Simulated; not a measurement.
# CHBSi (triplet): inputs that go wrong

2 inputs are run for CHBSi (triplet) as typed; the log has to tell whether the result can be used and what must change.

Method: the settings change from run to run; program: unnamed code, Gaussian basis.

14 further runs of the same task are left out: 5 that didn't finish, 9 set aside as unsound or not needed.

**1. The geometry**

The geometry is a PBE0/def2-TZVP stationary point (not a proven minimum) of the parent state, kept for this charge and spin.

4 atoms, charge 0, spin multiplicity 3.

Atoms are counted from 1 here; the program's logs count them from 0.

Bond lengths: C1–B2 1.338 Å, C1–H4 1.073 Å, B2–Si3 1.848 Å. Angles: B2–C1–H4 180.0°, C1–B2–Si3 180.0°.

**2. Input 1**

in.yaml

```yaml
crystal:
  periodic: [false, false, false]
  atoms:
    - {symbol: C, position_ang: [0.000000, 0.000000, 0.862700]}
    - {symbol: B, position_ang: [0.000000, 0.000000, -0.475200]}
    - {symbol: Si, position_ang: [0.000000, 0.000000, -2.322700]}
    - {symbol: H, position_ang: [0.000000, 0.000000, 1.935200]}
basis:
  gaussian: {orbitals: STO-3G}
magnetization: {spin_polarized: false, initial_magnetization: 2}
correlation: {active_space: {window: {electrons: 4, orbitals: 3}}}
frozen_core: true
```

Command:

```
dft run in.yaml --threads 1 --pin off --events-out ev --progress --plain --max-ram 2393MiB
```

Standard output:

```text
Error: YAML parse error: error: line 12 column 1: unknown field `frozen_core`, expected one of crystal, accuracy, basis, kpoints, hamiltonian, magnetization, projection, total_charge, correlation, batch, efield, external_charges, scf, relax, neb, saddle, md, ramp, phonons, dielectric, real_time, elastic, magnetic_configurations, gw, evaluate, workflow, output, checkpoint, execution
  --> <input>:12:1
   |
10 | magnetization: {spin_polarized: false, initial_magnetization: 2}
11 | correlation: {active_space: {window: {electrons: 4, orbitals: 3}}…
12 | frozen_core: true
   | ^ unknown field `frozen_core`, expected one of crystal, accuracy, basis, kpoints, hamiltonian, magnetization, projection, total_charge, correlation, batch, efield, external_charges, scf, relax, neb, saddle, md, ramp, phonons, dielectric, real_time, elastic, magnetic_configurations, gw, evaluate, workflow, output, checkpoint, execution
```

It took 0.03 s on 1 thread of Arm Neoverse N1, shared host.

**Diagnosis.** The run was refused. The input holds a key that the program doesn't read here. Cure: remove it or spell it as the reference does.

**3. Input 2**

in.yaml

```yaml
crystal:
  periodic: [false, false, false]
  atoms:
    - {symbol: C, position_ang: [0.000000, 0.000000, 0.862700]}
    - {symbol: B, position_ang: [0.000000, 0.000000, -0.475200]}
    - {symbol: Si, position_ang: [0.000000, 0.000000, -2.322700]}
    - {symbol: H, position_ang: [0.000000, 0.000000, 1.935200]}
basis:
  gaussian: {orbitals: cc-pVDZ, fitting: {mean_field: def2-universal-jkfit}}
magnetization: {spin_polarized: true, initial_magnetization: 2}
hamiltonian: {xc: {name: B3LYP}, pseudopotentials: {relativity: none}}
correlation: {method: ccsd, electrons: valence}
nroots: 3
output: {forces: true}
```

Launched as before.

Standard output:

```text
Error: YAML parse error: error: line 13 column 1: unknown field `nroots`, expected one of crystal, accuracy, basis, kpoints, hamiltonian, magnetization, projection, total_charge, correlation, batch, efield, external_charges, scf, relax, neb, saddle, md, ramp, phonons, dielectric, real_time, elastic, magnetic_configurations, gw, evaluate, workflow, output, checkpoint, execution
  --> <input>:13:1
   |
11 | hamiltonian: {xc: {name: B3LYP}, pseudopotentials: {relativity: n…
12 | correlation: {method: ccsd, electrons: valence}
13 | nroots: 3
   | ^ unknown field `nroots`, expected one of crystal, accuracy, basis, kpoints, hamiltonian, magnetization, projection, total_charge, correlation, batch, efield, external_charges, scf, relax, neb, saddle, md, ramp, phonons, dielectric, real_time, elastic, magnetic_configurations, gw, evaluate, workflow, output, checkpoint, execution
14 | output: {forces: true}
   |
```

Run time: 0.03 s. Hardware: 1 thread of Arm Neoverse N1, shared host.

**Diagnosis.** The run was refused. The input holds a key that the program doesn't read here. Fix: remove it or spell it as the reference does.

**4. How the runs ended**

| input | level | ended | cause | time |
| --- | --- | --- | --- | --- |
| 1 | CASSCF(4,3)/STO-3G | refused | the input holds a key that the program doesn't read here | 0.03 s |
| 2 | CCSD/cc-pVDZ | refused | the input holds a key that the program doesn't read here | 0.03 s |

2 refused.
